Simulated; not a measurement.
C₄H₃FS (`Fc1cccs1`). Charge 0, multiplicity 1.

Cartesian coordinates in Å:
```
F 2.115 -1.530 -0.214
C 1.001 -0.814 -0.184
C 0.732 0.236 0.629
C -0.566 0.752 0.371
C -1.224 0.083 -0.613
S -0.281 -1.196 -1.257
H 1.426 0.613 1.367
H -0.992 1.592 0.903
H -2.213 0.264 -1.003
```

Question: List the harmonic frequencies (cm⁻¹, unscaled) at PBE0-D4/def2-TZVP. (Estimate.)

Answer: Computed: 274, 370, 497, 552, 565, 693, 734, 755, 827, 870, 905, 1057, 1105, 1243, 1259, 1402, 1516, 1621, 3229, 3250, 3273.

Question: Is this a minimum?

Answer: Yes, all 21 modes are real.

Question: Give the ideal-gas thermochemistry at 298.15 K and 1 bar (rigid rotor, harmonic oscillator; point group Cs, symmetry number 1).

Answer: Zero-point energy 155.5 kJ/mol; H(298) − E = 170.6 kJ/mol; entropy 302.6 J/(mol·K), of which translation 166.6, rotation 111.3, vibration 24.8; G(298) − E = 80.4 kJ/mol.

Question: And at 400, 500, 600, 800 and 1000 K?

Answer: 
```csv
T (K),H − E (kJ/mol),S (J/mol/K),G − E (kJ/mol)
400,180.2,330.3,48.1
500,191.7,355.7,13.8
600,204.6,379.3,-22.9
800,233.8,421.1,-103.1
1000,265.9,456.9,-191.0
```

Question: Rotational constants (cm⁻¹)?

Answer: 0.1803, 0.108, 0.06756.

Wall-clock times of runs on this molecule (9 atoms): PBE0-D4/def2-TZVP relaxation, 21 s; PBE0-D4/def2-TZVP vibrational analysis, 2.4 min. They ran on 4 threads of Arm Neoverse V1. The hosts were shared, so the times are rough. The program was a development build.
